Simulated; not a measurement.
in.yaml

```yaml
crystal:
  periodic: [false, false, false]
  atoms:
    - {symbol: Ge, position_ang: [-0.015433, -0.009008, 0.101905]}
    - {symbol: C, position_ang: [-0.016266, -0.025151, -1.691354]}
    - {symbol: H, position_ang: [0.031698, 0.034159, 1.589449]}
basis:
  gaussian: {orbitals: cc-pVDZ}
magnetization: {spin_polarized: false, initial_magnetization: 1}
correlation: {method: ccsdtq, electrons: outside_noble_gas}
```

```sh
$ dft run in.yaml --threads 2 --pin off --events-out ev --progress --plain --max-ram 24576MiB --backend cuda --devices 0, --max-vram 18GiB
```

The program prints:

```
866 factors; integrals over basis functions are off by at most 2.1e-7 eV
mean field evaluation 1: about -57511.1641 eV, gradient 1.8e1 eV
mean field evaluation 2: about -57511.1668 eV, gradient 1.8e1 eV
mean field evaluation 4: about -57512.4439 eV, gradient 2.4e0 eV
mean field evaluation 8: about -57512.5122 eV, gradient 2.8e-1 eV
mean field evaluation 16: about -57512.5192 eV, gradient 2.7e-1 eV
mean field evaluation 32: about -57512.5093 eV, gradient 1.2e0 eV
mean field evaluation 64: about -57512.5195 eV, gradient 1.2e-3 eV
mean field evaluation 96: about -57512.5205 eV, gradient 1.6e-1 eV
mean field evaluation 128: about -57512.5195 eV, gradient 4.0e-5 eV
mean field evaluation 160: about -57511.0770 eV, gradient 2.3e-4 eV
...
mean field -57512.52101579 eV, -2113.5461639435 hartree, gradient 3.1e-10 eV, S^2 0.750000; 13 other end points of the search recorded, 0 dependent functions left out
...
determinant -57512.52101579 eV, -2113.5461639435 hartree, with singles and doubles -57518.82627377 eV, -2113.7778779005 hartree
determinant -57512.51953805 eV, -2113.5461096375 hartree, with singles and doubles -57518.82691357 eV, -2113.7779014126 hartree
determinant -57511.07696414 eV, -2113.4930960241 hartree, with singles and doubles -57517.91952849 eV, -2113.7445556258 hartree
determinant -57509.20591930 eV, -2113.4243363944 hartree, with singles and doubles -57514.88427660 eV, -2113.6330121761 hartree
determinant -57509.17324157 eV, -2113.4231355101 hartree, with singles and doubles -57514.83854316 eV, -2113.6313315035 hartree
determinant -57512.52101579 eV, -2113.5461639435 hartree, with singles and doubles -57518.82522833 eV, -2113.7778394810 hartree
determinant -57512.51953805 eV, -2113.5461096375 hartree, with singles and doubles -57518.82624623 eV, -2113.7778768882 hartree
...
unrestricted determinant -57512.97575756 eV, -2113.5628753951 hartree, S^2 2.1687
15 core orbitals not correlated: weight in the atoms' cores, before any rotation towards them, 0.999 or more for the frozen orbitals, at most 0.001 for the correlated occupied ones
reference -57512.52101579 eV, -2113.5461639435 hartree; 5, 4 occupied and 26, 27 virtual orbitals, 866 factors
second order -5.66186590 eV of doubles, -0.03524373 eV of singles
...
cycle  14  -6.77491287 eV  change   -1.9e-4 eV  update   1.0e-4
cycle  15  -6.77487302 eV  change    4.0e-5 eV  update   6.4e-5
cycle  16  -6.77486317 eV  change    9.9e-6 eV  update   3.4e-5
cycle  17  -6.77486439 eV  change   -1.2e-6 eV  update   2.0e-5
cycle  18  -6.77485964 eV  change    4.7e-6 eV  update   1.2e-5
cycle  19  -6.77486316 eV  change   -3.5e-6 eV  update   7.2e-6
cycle  20  -6.77486705 eV  change   -3.9e-6 eV  update   3.5e-6
cycle  21  -6.77487088 eV  change   -3.8e-6 eV  update   2.4e-6
cycle  22  -6.77487099 eV  change   -1.1e-7 eV  update   1.5e-6
cycle  23  -6.77487087 eV  change    1.2e-7 eV  update   9.5e-7
Total energy: -57519.29588667 eV, -2113.7951358559 hartree
```

Ran on 2 threads of AMD EPYC 7R13 with a shared H100 80 GB, shared host: 60 s wall, 0.88 GiB peak host memory.
